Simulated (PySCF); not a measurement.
Job for PySCF: R-M06-2X/6-31G* on CH6Si (SMILES C[SiH3]).

```python
from pyscf import gto, scf, dft, mp
from pyscf.data.elements import chemcore

mol = gto.M(
    atom='''
    C     1.31223371    0.35261446    3.99110318
    Si   -0.40749598   -0.29946120    3.64883020
    H     1.78046671    0.65884567    3.05534824
    H     1.93201472   -0.41509169    4.45821382
    H     1.27759705    1.21262539    4.66245499
    H    -1.26075707    0.74295086    3.01836124
    H    -1.08141625   -0.71255276    4.90584942
    H    -0.37611731   -1.47276588    2.74297008
    ''',
    basis='6-31g*',
    cart=True,
    charge=0, spin=0, verbose=3, max_memory=1800)
mf = dft.RKS(mol, xc='m062x')
mf.conv_tol = 1e-8
mf.max_cycle = 100
mf.kernel()
if not mf.converged:
    mf = mf.newton().run(mf.mo_coeff, mf.mo_occ)
```

It printed:

```
converged SCF energy = -331.125610010823
```

The run converged.

Cost: about 13 core-seconds (a rough figure).
